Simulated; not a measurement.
in.yaml

```yaml
crystal:
  periodic: [false, false, false]
  atoms:
    - {symbol: B, position_ang: [0.000000, 0.000000, 0.198967]}
    - {symbol: Al, position_ang: [0.000000, 0.000000, -1.583033]}
    - {symbol: H, position_ang: [0.000000, 0.000000, 1.384067]}
basis:
  gaussian: {orbitals: def2-TZVPP}
magnetization: {spin_polarized: false, initial_magnetization: 3}
correlation: {method: fci, electrons: all}
```

```sh
$ dft run in.yaml --threads 1 --pin off --events-out ev --progress --plain --max-ram 2393MiB
```

Q: What does the program do with this input?

A: Out of memory. The input was made wrong on purpose (too large for memory), so the run isn't a sound calculation of what was asked.
```
987 factors; integrals over basis functions are off by at most 2.4e-7 eV
mean field evaluation 1: about -7265.9360 eV, gradient 1.2e1 eV
mean field evaluation 2: about -7265.9383 eV, gradient 1.2e1 eV
mean field evaluation 4: about -7267.0656 eV, gradient 2.9e0 eV
mean field evaluation 8: about -7267.1608 eV, gradient 2.0e-1 eV
mean field -7267.16271349 eV, -267.0633038611 hartree, gradient 2.3e-6 eV, S^2 3.750000; 0 other end points of the search recorded, 0 dependent functions left out
mean field evaluation 16: about -7265.6679 eV, gradient 1.2e1 eV
reference -7267.16271349 eV, -267.0633038611 hartree; 11, 8 occupied and 76, 79 virtual orbitals, 987 factors
Error: with its determinants' occupation strings, the run needs 1839999.15 GiB of memory, and 2.33 GiB are given
refused for memory
```

Timing: the calculation behind this (3 atoms in its input) lasted 3.5 s of wall time on one thread of Arm Neoverse V1. The host was shared, so the time is rough. The program was a development build.
